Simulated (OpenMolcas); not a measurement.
# C6H12 (cis-3-Methyl-2-pentene), step by step

Aim: the energy (HF/ANO-XS-MB), then the energy (CASSCF(6,6)/ANO-XS-VDZ), then the energy (CASPT2(6,6)/ANO-XS-VDZ) of C6H12 (cis-3-Methyl-2-pentene). 

The results are computed with OpenMolcas 26.06.

## (1) Starting point

C6H12 has 18 atoms, charge 0, and is taken as a singlet. As SMILES, `C/C=C(/C)CC`. The shape is that of a GFN2-xTB optimisation. This is one conformer, not always the lowest.

Some bond lengths: C1–C2 1.499 Å, C2–C3 1.327 Å, C3–C4 1.500 Å, C3–C5 1.506 Å, C5–C6 1.530 Å, C1–H7 1.091 Å, C1–H8 1.088 Å, C1–H9 1.087 Å, C2–H10 1.082 Å, C4–H11 1.089 Å, C4–H12 1.087 Å, C4–H13 1.090 Å, C5–H14 1.092 Å, C5–H15 1.091 Å, C6–H16 1.088 Å, C6–H17 1.088 Å. Some angles: C1–C2–C3 125.6°, C2–C3–C4 121.9°, C2–C3–C5 123.0°, C4–C3–C5 115.2°, C3–C5–C6 111.4°, C1–C2–H10 115.6°, C3–C2–H10 118.8°, C2–C1–H7 110.6°, C2–C1–H8 111.4°, C2–C1–H9 110.5°.

## (2) A single-point energy at HF/ANO-XS-MB (DKH2) (run 1)

The input, geom.xyz:

```xyz
18

C      1.142310     1.712060     0.937610
C      1.347590     0.381960     0.276970
C      0.429130    -0.292060    -0.404340
C      0.729480    -1.615700    -1.042370
C     -0.984990     0.197130    -0.578920
C     -1.904210    -0.353110     0.513020
H      1.041210     2.500750     0.190240
H      0.242490     1.716970     1.549670
H      1.990240     1.956170     1.572070
H      2.342690    -0.034300     0.363990
H      0.027200    -2.372690    -0.694900
H      1.738950    -1.945460    -0.810790
H      0.626870    -1.542440    -2.125280
H     -1.359860    -0.124400    -1.553310
H     -1.009450     1.287230    -0.551990
H     -2.918650     0.016910     0.378850
H     -1.552270    -0.049030     1.496270
H     -1.928740    -1.440000     0.483200
```

The input, step1.input:

```
>>> EXPORT MOLCAS_PRINT=2

&GATEWAY
  Coord = geom.xyz
  Basis = ANO-XS-MB
  Group = NoSym

&SEWARD
  Relativistic = R02E00

&SCF
  PrOrbitals = 0
```

Started as:

```bash
export MOLCAS_MEM=1860
pymolcas step1.input > step1.log
```

Log:

```text
--- Start Module: gateway ---
[...]
--- Stop Module: gateway /rc=_RC_ALL_IS_WELL_ ---
--- Start Module: seward ---
[...]
      Basis functions           42
--- Stop Module: seward /rc=_RC_ALL_IS_WELL_ ---
[...]
--- Start Module: scf ---
[...]
       Convergence after  10 Iterations
[...]
::    Total SCF energy                               -233.6062176086
[...]
      Total spin, S                                     0.0000000000
[...]
      Total electronic charge=   48.000000
      Total            charge=   -0.000000
[...]
      Dipole Moment (debye):
      Origin of the operator (angstrom)=    0.0993    0.0040   -0.0390
                   X= -2.1295E-01               Y=  1.0214E-02               Z= -9.9216E-02           Total=  2.3515E-01
      Quadrupole Moment (debye*angstrom):
[...]
--- Stop Module: scf /rc=_RC_ALL_IS_WELL_ ---
[...]
```

Wall time 2.3 s (1 thread of Arm Neoverse V1, shared host); peak memory 0.38 GiB.

## (3) A single-point energy at CASSCF(6,6)/ANO-XS-VDZ (DKH2, RICD fitting) (run 2)

geom.xyz is that of step 2.

The input, step2.input:

```
* C6H12 CASSCF
&GATEWAY
COORD=geom.xyz
BASIS=ANO-XS-MB
GROUP=NoSym
&SEWARD
RELATIVISTIC=R02E00
&RASSCF
FILEORB=$CurrDir/step1.ScfOrb
SPIN=1
NACTEL=6 0 0
INACTIVE=21
RAS2=6
ORBLISTING=Nothing
>>> COPY $Project.RunFile RUNFIL1
>>> COPY $Project.RasOrb INPORB
&GATEWAY
COORD=geom.xyz
BASIS=ANO-XS-VDZ
GROUP=NoSym
RICD
&SEWARD
RELATIVISTIC=R02E00
>>> COPY $Project.RunFile RUNFIL2
&EXPBAS
&RASSCF
FILEORB=$Project.ExpOrb
SPIN=1
NACTEL=6 0 0
INACTIVE=21
RAS2=6
ORBLISTING=Nothing
```

Started as:

```bash
export MOLCAS_MEM=1860
pymolcas step2.input > step2.log
```

Log:

```text
--- Start Module: gateway ---
[...]
--- Stop Module: gateway /rc=_RC_ALL_IS_WELL_ ---
[...]
      Basis functions           42
[...]
      Number of active orbitals                  6
[...]
      Spin quantum number                      0.0
[...]
      Active orbitals                            6
[...]
      Number of CSFs                           175
[...]
      Number of root(s) required                 1
[...]
      Convergence after 15 iterations
[...]
      printout of CI-coefficients larger than  0.05 for root  1
      energy=    -233.665808
      conf/sym  111111     Coeff  Weight
             1  222000  -0.96790 0.93683
            11  220200   0.20927 0.04380
            40  ud2002  -0.05320 0.00283
            46  022002   0.06377 0.00407
      Natural orbitals and occupation numbers for root  1
      sym 1:   1.979240   1.984370   1.908260   0.092056   0.017574   0.018501
      ************************************************************************************************************************
      *                                                    Final results                                                     *
[...]
::    RASSCF root number  1 Total energy:   -233.66580769
[...]
      Basis functions           78
[...]
--- Start Module: expbas ---
[...]
--- Stop Module: expbas /rc=_RC_ALL_IS_WELL_ ---
--- Start Module: rasscf ---
[...]
      Convergence after 11 iterations
[...]
      Natural orbitals and occupation numbers for root  1
      sym 1:   1.978301   1.982624   1.916127   0.084203   0.019045   0.019700
      ************************************************************************************************************************
      *                                                    Final results                                                     *
[...]
::    RASSCF root number  1 Total energy:   -234.23516175
[...]
      Total electronic charge=   48.000000
      Total            charge=   -0.000000
[...]
      Dipole Moment (debye):
      Origin of the operator (angstrom)=    0.0993    0.0040   -0.0390
                   X= -1.7443E-01               Y=  5.5133E-02               Z= -5.3463E-02           Total=  1.9059E-01
      Quadrupole Moment (debye*angstrom):
[...]
--- Stop Module: rasscf /rc=_RC_ALL_IS_WELL_ ---
[...]
```

It took 6.6 s on 1 thread of Arm Neoverse V1, shared host; peak memory 0.38 GiB.

## (4) The energy at CASPT2(6,6)/ANO-XS-VDZ (DKH2, RICD fitting, ipea shift 0.25 Eh, pt2 variant SS) (run 3)

geom.xyz is that of step 3.

The input, step3.input:

```
&GATEWAY
 COORD=geom.xyz
 BASIS=ANO-XS-VDZ
 GROUP=NoSym
 RICD

&SEWARD
 RELATIVISTIC=R02E00

&RASSCF
 FILEORB=$CurrDir/step2.RasOrb
 SPIN=1
 NACTEL=6 0 0
 INACTIVE=21
 RAS2=6
 ORBLISTING=Nothing

&CASPT2
 IMAGINARY=0.2
```

Started as:

```bash
export MOLCAS_MEM=1860
pymolcas step3.input > step3.log
```

Log:

```text
--- Start Module: gateway ---
[...]
--- Stop Module: gateway /rc=_RC_ALL_IS_WELL_ ---
[...]
      Basis functions           78
[...]
--- Start Module: rasscf ---
[...]
      Number of active orbitals                  6
[...]
      Spin quantum number                      0.0
[...]
      Active orbitals                            6
[...]
      Number of CSFs                           175
[...]
      Number of root(s) required                 1
[...]
      Convergence after  4 iterations
[...]
      printout of CI-coefficients larger than  0.05 for root  1
      energy=    -234.235162
      conf/sym  111111     Coeff  Weight
             1  222000  -0.96924 0.93943
            11  220200   0.19983 0.03993
            37  ud2020   0.05445 0.00296
            40  ud2002  -0.05774 0.00333
            46  022002   0.06164 0.00380
      Natural orbitals and occupation numbers for root  1
      sym 1:   1.978301   1.982624   1.916127   0.084203   0.019045   0.019700
      ************************************************************************************************************************
      *                                                    Final results                                                     *
[...]
::    RASSCF root number  1 Total energy:   -234.23516175
[...]
      Total electronic charge=   48.000000
      Total            charge=   -0.000000
[...]
      Dipole Moment (debye):
      Origin of the operator (angstrom)=    0.0993    0.0040   -0.0390
                   X= -1.7444E-01               Y=  5.5128E-02               Z= -5.3444E-02           Total=  1.9059E-01
      Quadrupole Moment (debye*angstrom):
[...]
--- Stop Module: rasscf /rc=_RC_ALL_IS_WELL_ ---
[...]
--- Start Module: caspt2 ---
[...]
      E2 (Variational):          -0.4792369245
      Total energy:            -234.7143986722
[...]
      Reference weight:           0.84500
[...]
::    CASPT2 Root  1     Total energy:   -234.71439867
[...]
--- Stop Module: caspt2 /rc=_RC_ALL_IS_WELL_ ---
[...]
```

Run time: 4.5 s. Hardware: 1 thread of Arm Neoverse V1, shared host; peak memory 0.083 GiB.

## (5) Results

| quantity | value |
| --- | --- |
| run 1, HF/ANO-XS-MB: total energy | -233.60622 Eh |
| run 1, HF/ANO-XS-MB: dipole moment | 0.24 D |
| run 1, HF/ANO-XS-MB: HOMO energy | -11.68 eV |
| run 1, HF/ANO-XS-MB: LUMO energy | 3.22 eV |
| run 1, HF/ANO-XS-MB: HOMO–LUMO gap | 14.90 eV |
| run 2, CASSCF(6,6)/ANO-XS-VDZ: total energy | -234.23516 Eh |
| run 2, CASSCF(6,6)/ANO-XS-VDZ: dipole moment (CASSCF density) | 0.19 D |
| run 3, CASPT2(6,6)/ANO-XS-VDZ: total energy | -234.71440 Eh |
| run 3, CASPT2(6,6)/ANO-XS-VDZ: dipole moment (CASSCF density) | 0.19 D |

What this shows: Mulliken charges (run 1, HF/ANO-XS-MB) run from -0.75 on C1 to +0.25 on H9; they depend strongly on the basis.
